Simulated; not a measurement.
Nudged elastic band run: C2H2ClFS

Input file:

```yaml
crystal:
  periodic: [false, false, false]
  atoms:
    - { symbol: F, position_ang: [0.290494, -1.680873, 0.203203] }
    - { symbol: C, position_ang: [0.099659, -0.327243, 0.106451] }
    - { symbol: S, position_ang: [0.699768, 0.655935, 1.475008] }
    - { symbol: C, position_ang: [-0.517963, 0.187691, -0.991686] }
    - { symbol: Cl, position_ang: [-0.778807, 1.956535, -1.140783] }
    - { symbol: H, position_ang: [1.154494, -0.449436, 2.132547] }
    - { symbol: H, position_ang: [-0.886444, -0.410509, -1.830339] }
basis:
  gaussian: { orbitals: STO-3G }
hamiltonian:
  xc: r2scan
neb:
  order_check: false
  images: 5
  f_tol: 0.05
  max_iterations: 60
  final_atoms:
    - { symbol: F, position_ang: [0.17976658, -2.04355387, -0.08489149] }
    - { symbol: C, position_ang: [0.15287583, -0.69229594, 0.13608873] }
    - { symbol: S, position_ang: [0.89138443, -0.17983721, 1.6774636] }
    - { symbol: C, position_ang: [-0.41805313, 0.10349599, -0.814369] }
    - { symbol: Cl, position_ang: [-0.50770506, 1.8914019, -0.62718221] }
    - { symbol: H, position_ang: [0.61819626, 1.12943403, 1.40973632] }
    - { symbol: H, position_ang: [-0.85526391, -0.27654491, -1.74244495] }
  initial_path:
    images:
      - { positions_ang: [[0.290494, -1.680873, 0.203203], [0.099659, -0.327243, 0.106451], [0.699768, 0.655935, 1.475008], [-0.517963, 0.187691, -0.991686], [-0.778807, 1.956535, -1.140783], [1.154494, -0.449436, 2.132547], [-0.886444, -0.410509, -1.830339]] }
      - { positions_ang: [[0.18471359, -1.75395377, 0.17552894], [0.02758717, -0.38655247, 0.1427132], [0.54688976, 0.49723172, 1.56223006], [-0.47031648, 0.19185303, -0.94671317], [-0.71032423, 1.93558889, -1.09911725], [1.29118381, -0.18113773, 1.93962516], [-0.80853263, -0.37092968, -1.81986595]] }
      - { positions_ang: [[0.07893318, -1.82703454, 0.14785488], [-0.04448466, -0.44586194, 0.17897541], [0.39401151, 0.33852845, 1.64945213], [-0.42266995, 0.19601506, -0.90174035], [-0.64184145, 1.91464278, -1.0574515], [1.42787362, 0.08716055, 1.74670333], [-0.73062125, -0.33135036, -1.80939289]] }
      - { positions_ang: [[-0.02684722, -1.90011531, 0.12018083], [-0.1165565, -0.50517141, 0.21523761], [0.24113327, 0.17982517, 1.73667419], [-0.37502343, 0.20017709, -0.85676752], [-0.57335868, 1.89369668, -1.01578576], [1.56456343, 0.35545882, 1.55378149], [-0.65270988, -0.29177103, -1.79891984]] }
      - { positions_ang: [[0.04202404, -1.94792816, 0.05182339], [-0.02674572, -0.56754625, 0.18885465], [0.45788366, 0.05993771, 1.71693733], [-0.38936666, 0.16795006, -0.84263468], [-0.55147414, 1.89293175, -0.88625124], [1.24910771, 0.61345056, 1.50576643], [-0.72022789, -0.28669566, -1.78009488]] }
      - { positions_ang: [[0.11089531, -1.99574101, -0.01653405], [0.06306505, -0.62992109, 0.16247169], [0.67463404, -0.05994975, 1.69720047], [-0.4037099, 0.13572302, -0.82850184], [-0.5295896, 1.89216682, -0.75671672], [0.93365199, 0.87144229, 1.45775138], [-0.7877459, -0.28162028, -1.76126992]] }
      - { positions_ang: [[0.17976658, -2.04355387, -0.08489149], [0.15287583, -0.69229594, 0.13608873], [0.89138443, -0.17983721, 1.6774636], [-0.41805313, 0.10349599, -0.814369], [-0.50770506, 1.8914019, -0.62718221], [0.61819626, 1.12943403, 1.40973632], [-0.85526391, -0.27654491, -1.74244495]] }
```

Run as:

```bash
$ dft run input.yaml --threads 1 --pin off --max-ram 2048MiB --backend cpu --events-out ev --progress --plain --runs-dir out
```

Output, in part (warnings, iteration lines, the closing report on the highest movable image, with atoms numbered from 0):

```
NEB end point (image 0): max|allowed force component| = 4.933e-3 eV/Å (the criterion of neb.relax_end_points is 1.000e-2)
NEB end point (image 6): max|allowed force component| = 3.212e-3 eV/Å (the criterion of neb.relax_end_points is 1.000e-2)
NEB iter   1: max|band force component| = 2.520e1 eV/Å  barrier→ = 4.7325 eV  barrier← = 4.7542 eV  Δτ_max = 0.1525 Å  (157 SCF iters)
NEB iter   2: max|band force component| = 5.779e0 eV/Å  barrier→ = 0.7107 eV  barrier← = 0.7324 eV  Δτ_max = 0.1704 Å  (129 SCF iters)
NEB iter   3: max|band force component| = 2.607e0 eV/Å  barrier→ = 0.3026 eV  barrier← = 0.3243 eV  Δτ_max = 0.1741 Å  (141 SCF iters)
NEB iter   4: max|band force component| = 1.066e0 eV/Å  barrier→ = 0.2014 eV  barrier← = 0.2232 eV  Δτ_max = 0.1043 Å  (140 SCF iters)
NEB iter   5: max|band force component| = 2.964e-1 eV/Å  barrier→ = 0.1972 eV  barrier← = 0.2190 eV  CI = image 3  Δτ_max = 0.0299 Å  (125 SCF iters)
NEB iter   6: max|band force component| = 1.132e-1 eV/Å  barrier→ = 0.1951 eV  barrier← = 0.2168 eV  CI = image 3  Δτ_max = 0.0068 Å  (130 SCF iters)
NEB iter   7: max|band force component| = 3.615e-2 eV/Å  barrier→ = 0.1945 eV  barrier← = 0.2162 eV  CI = image 3  Δτ_max = 0.0000 Å  (238 SCF iters)
Total energy: -27856.61179348 eV, -1023.7116015209 hartree
Atom 0 at    -0.035042    -1.895821     0.126644 Å, force     0.004957     0.001650     0.013958 eV/Å
Atom 1 at    -0.085198    -0.524080     0.205711 Å, force    -0.001459    -0.008414    -0.005390 eV/Å
Atom 2 at     0.248218     0.198881     1.819669 Å, force     0.005388     0.002011    -0.006049 eV/Å
Atom 3 at    -0.438181     0.157486    -0.916641 Å, force    -0.000185    -0.013616     0.005977 eV/Å
Atom 4 at    -0.541855     1.945574    -0.963706 Å, force     0.000507     0.002469    -0.001247 eV/Å
Atom 5 at     1.575415     0.379788     1.557502 Å, force    -0.007313    -0.001795     0.000290 eV/Å
Atom 6 at    -0.662156    -0.329728    -1.874778 Å, force    -0.001894     0.017695    -0.007539 eV/Å
Dipole moment:     0.207140    -0.322051     0.043758 e Å
```

It converged. A vibrational analysis at the climbing image gives one clearly imaginary mode, 273i cm⁻¹: a first-order saddle point. Limits of this set-up: minimal basis.

Final band (atoms are numbered from 1 in the order of the input):

| image | path coordinate (Å) | energy (kJ/mol) | dihedral F1–C2–S3–H6 (°) |
| --- | --- | --- | --- |
| 0 | 0.00 | 0.0 | 0 |
| 1 | 0.52 | 4.2 | 33 |
| 2 | 1.04 | 13.4 | 64 |
| 3 | 1.56 | 18.8 | 94 |
| 4 | 2.08 | 13.3 | 124 |
| 5 | 2.60 | 3.0 | 153 |
| 6 | 3.11 | -2.1 | 180 |

The run took 97 s on 1 thread of Intel(R) Xeon(R) Processor (shared host), peak memory 0.12 GiB.
